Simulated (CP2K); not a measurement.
# U-r2SCAN/TZV2P-MOLOPT-SCAN-GTH (core potential) run of AlO (oxoaluminum)

What is the vertical ionisation energy of AlO (oxoaluminum) at U-r2SCAN/TZV2P-MOLOPT-SCAN-GTH (core potential)? 

The calculation is run with CP2K 2026.2.

3 further runs of the same task are left out: 1 that didn't finish, 2 set aside as unsound or not needed.

## 1. Starting point

AlO has 2 atoms, charge 0, and is taken as a doublet. As SMILES, `[O]=[Al]`. The coordinates come from a PBE0-D4/def2-TZVP relaxation.

Bond lengths: O1–Al2 1.620 Å.

## 2. The energy at U-r2SCAN/TZV2P-MOLOPT-SCAN-GTH (core potential)

mol.inp

```
&GLOBAL
    PROJECT mol
    RUN_TYPE ENERGY
    PRINT_LEVEL MEDIUM
&END GLOBAL

&FORCE_EVAL
    METHOD Quickstep
    &DFT
        BASIS_SET_FILE_NAME BASIS_MOLOPT_UZH
        POTENTIAL_FILE_NAME POTENTIAL_UZH
        CHARGE 0
        MULTIPLICITY 2
        LSD T
        ! Quickstep
        &QS
            METHOD GPW
            EPS_DEFAULT 1.0E-10
        &END QS
        &MGRID
            CUTOFF 550
            REL_CUTOFF 50
            NGRIDS 4
        &END MGRID
        &POISSON
            PERIODIC NONE
            POISSON_SOLVER MULTIPOLE
        &END POISSON
        ! self-consistent field
        &SCF
            SCF_GUESS ATOMIC
            EPS_SCF 1.0E-06
            MAX_SCF 50
            &OT ON
                MINIMIZER CG
                PRECONDITIONER FULL_ALL
            &END OT
            &OUTER_SCF
                EPS_SCF 1.0E-06
                MAX_SCF 5
            &END OUTER_SCF
        &END SCF
        &XC
            &XC_FUNCTIONAL
                &MGGA_X_R2SCAN
                &END MGGA_X_R2SCAN
                &MGGA_C_R2SCAN
                &END MGGA_C_R2SCAN
            &END XC_FUNCTIONAL
        &END XC
        ! extra output
        &PRINT
            &MOMENTS
                PERIODIC F
                REFERENCE COM
                MAX_MOMENT 1
            &END MOMENTS
            &MO_CUBES
                NLUMO 5
                NHOMO -1
                WRITE_CUBE F
            &END MO_CUBES
            &HIRSHFELD OFF
            &END HIRSHFELD
        &END PRINT
    &END DFT
    ! structure
    &SUBSYS
        ! box in angstrom
        &CELL
            ABC [angstrom] 7 7 8.6
            PERIODIC NONE
        &END CELL
        &COORD
            UNIT bohr
            O      0.0000000     0.0000000    -0.0470920
            Al     0.0000000     0.0000000     3.0140565
        &END COORD
        &TOPOLOGY
            &CENTER_COORDINATES
            &END CENTER_COORDINATES
        &END TOPOLOGY
        &KIND O
            BASIS_SET TZV2P-MOLOPT-SCAN-GTH-q6
            POTENTIAL GTH-SCAN-q6
        &END KIND
        &KIND Al
            BASIS_SET TZV2P-MOLOPT-SCAN-GTH-q3
            POTENTIAL GTH-SCAN-q3
        &END KIND
    &END SUBSYS
&END FORCE_EVAL
```

On the command line:

```console
$ OMP_NUM_THREADS=1 cp2k.psmp mol.inp > mol.out
```

What it wrote:

```text
CP2K| version string:                                       CP2K version 2026.2
[...]
 GLOBAL| Method name                                                        CP2K
[...]
 GLOBAL| Run type                                                         ENERGY
[...]
 DFT| Spin unrestricted (spin-polarized) Kohn-Sham calculation               UKS
 DFT| Multiplicity                                                             2
[...]
 DFT| Charge                                                                   0
[...]
 FUNCTIONAL| MGGA_X_R2SCAN:
[...]
 FUNCTIONAL| MGGA_C_R2SCAN:
[...]
 QS| Method:                                                                 GPW
[...]
 QS| Density cutoff [a.u.]:                                                275.0
[...]
 QS| Relative density cutoff [a.u.]:                                        25.0
[...]
                             - Atoms:                                          2
[...]
                             - Spherical basis functions:                     58
[...]
 Number of electrons:                                                          5
[...]
     1 OT CG       0.15E+00    1.8     0.07915186       -17.6167375108 -1.76E+01
[...]
    33 OT CG       0.25E+00    2.0     0.00000072       -17.9822801096 -2.32E-10
  *** SCF run converged in    33 steps ***
[...]
  Overlap energy of the core charge distribution:               0.00000001163083
  Self energy of the core charge distribution:                -47.89659984999847
  Core Hamiltonian energy:                                     12.84383083668211
  Hartree energy:                                              21.23032682722778
  Exchange-correlation energy:                                 -4.15983793513577
  Total energy:                                               -17.98228010959352
[...]
                     Mulliken Population Analysis
 #  Atom  Element  Kind  Atomic population (alpha,beta) Net charge  Spin moment
       1     O        1         3.496254     3.081354    -0.577608     0.414899
       2     Al       2         1.503746     0.918646     0.577608     0.585101
 # Total charge and spin        5.000000     4.000000     0.000000     1.000000
[...]
  Dipole moment [Debye]
    X=  0.9689780E-04 Y=  0.2254367E-04 Z=  0.4231185E+01  Total=      4.2311846
[...]
 WARNING : did not converge in ot_eigensolver
 number of iterations          299  exceeded maximum
 current gradient / target gradient   9.0871694044379657E-005  /    1.0000000000000001E-005
[...]
 WARNING : did not converge in ot_eigensolver
 number of iterations          299  exceeded maximum
 current gradient / target gradient   4.8990726670936101E-005  /    1.0000000000000001E-005
[...]
 HOMO - LUMO gap [eV] :    1.922569
 ENERGY| Total FORCE_EVAL ( QS ) energy [hartree]            -17.982280109593521
[...]
```

Wall time 1.8 min (1 thread of Arm Neoverse V2, shared host); peak memory 0.78 GiB.

## 3. The singlet cation

molecule.xyz

```xyz
2

O      0.000000     0.000000    -0.024920
Al     0.000000     0.000000     1.594970
```

mol.inp

```
&GLOBAL
   PROJECT_NAME mol
   RUN_TYPE ENERGY
   PRINT_LEVEL MEDIUM
&END

&FORCE_EVAL
   METHOD QUICKSTEP
   &DFT
      BASIS_SET_FILE_NAME BASIS_MOLOPT_UZH
      POTENTIAL_FILE_NAME POTENTIAL_UZH
      CHARGE 1
      &QS
         METHOD GPW
         EPS_DEFAULT 1.0E-10
      &END
      &MGRID
         CUTOFF 550
         REL_CUTOFF 50
         NGRIDS 4
      &END
      &POISSON
         PERIODIC NONE
         POISSON_SOLVER MULTIPOLE
      &END
      &SCF
         SCF_GUESS ATOMIC
         EPS_SCF 1.0E-06
         MAX_SCF 150
         ADDED_MOS 5
         &DIAGONALIZATION
            ALGORITHM STANDARD
         &END
         &MIXING
            METHOD PULAY_MIXING
            ALPHA 0.3
            NBUFFER 8
         &END
      &END
      &XC
         &XC_FUNCTIONAL
            &MGGA_X_R2SCAN
            &END
            &MGGA_C_R2SCAN
            &END
         &END
      &END
      &PRINT
         &MOMENTS
            PERIODIC F
            REFERENCE COM
            MAX_MOMENT 1
         &END
         &MO ON
            ENERGIES T
            OCCUPATION_NUMBERS T
            NDIGITS 6
            &EACH
               QS_SCF 0
            &END
            ADD_LAST NUMERIC
         &END
         &HIRSHFELD OFF
         &END
      &END
   &END
   &SUBSYS
      &CELL
         ABC 7 7 8.6
         PERIODIC NONE
      &END
      &TOPOLOGY
         COORD_FILE_NAME molecule.xyz
         COORD_FILE_FORMAT XYZ
         &CENTER_COORDINATES
         &END
      &END
      &KIND O
         BASIS_SET TZV2P-MOLOPT-SCAN-GTH-q6
         POTENTIAL GTH-SCAN-q6
      &END
      &KIND Al
         BASIS_SET TZV2P-MOLOPT-SCAN-GTH-q3
         POTENTIAL GTH-SCAN-q3
      &END
   &END
&END
```

On the command line:

```console
$ OMP_NUM_THREADS=1 cp2k.psmp mol.inp > mol.out
```

What it wrote:

```text
CP2K| version string:                                       CP2K version 2026.2
[...]
 GLOBAL| Method name                                                        CP2K
[...]
 GLOBAL| Run type                                                         ENERGY
[...]
 DFT| Spin restricted Kohn-Sham (RKS) calculation                            RKS
 DFT| Multiplicity                                                             1
[...]
 DFT| Charge                                                                   1
[...]
 FUNCTIONAL| MGGA_X_R2SCAN:
[...]
 FUNCTIONAL| MGGA_C_R2SCAN:
[...]
 QS| Method:                                                                 GPW
[...]
 QS| Density cutoff [a.u.]:                                                275.0
[...]
 QS| Relative density cutoff [a.u.]:                                        25.0
[...]
                             - Atoms:                                          2
[...]
                             - Spherical basis functions:                     58
[...]
 Number of electrons:                                                          8
[...]
     1 NoMix/Diag. 0.30E+00    0.9     1.73122022       -17.0569910284 -1.71E+01
[...]
    24 Pulay/Diag. 0.30E+00    1.1     0.00000052       -17.6000797124 -5.33E-06
  *** SCF run converged in    24 steps ***
[...]
  Overlap energy of the core charge distribution:               0.00000001163084
  Self energy of the core charge distribution:                -47.89659984999847
  Core Hamiltonian energy:                                     12.49747724788442
  Hartree energy:                                              21.67332026962400
  Exchange-correlation energy:                                 -3.87427739149580
  Total energy:                                               -17.60007971235502
[...]
                     Mulliken Population Analysis
 #  Atom  Element  Kind  Atomic population                           Net charge
       1     O        1          6.279197                             -0.279197
       2     Al       2          1.720803                              1.279197
 # Total charge                              8.000000                  1.000000
[...]
  Dipole moment [Debye]
    X= -0.3985452E-11 Y= -0.3979221E-11 Z=  0.7186950E+01  Total=      7.1869498
 ENERGY| Total FORCE_EVAL ( QS ) energy [hartree]            -17.600079712355022
[...]
```

Run time: 25 s. Hardware: 1 thread of Arm Neoverse V2, shared host; peak memory 0.95 GiB.

## 4. Summary of results

Level: U-r2SCAN/TZV2P-MOLOPT-SCAN-GTH (core potential).

| quantity | value |
| --- | --- |
| doublet AlO: total energy | -17.98228 Eh |
| doublet AlO: dipole moment | 4.23 D |
| doublet AlO: HOMO energy (highest over α and β) | -6.61 eV |
| doublet AlO: LUMO energy (lowest over α and β) | -4.69 eV |
| doublet AlO: ⟨S²⟩ | 0.766 |
| singlet cation: total energy | -17.60008 Eh |
| singlet cation: HOMO energy | -14.24 eV |
| singlet cation: LUMO energy | -13.61 eV |
| singlet cation: HOMO–LUMO gap | 0.63 eV |
| vertical ionisation energy (to the singlet cation) | 10.400 eV |

In words: Removing an electron at fixed nuclei costs 10.40 eV (240 kcal/mol). Only the singlet of the ionised species was computed; a triplet could lie lower.
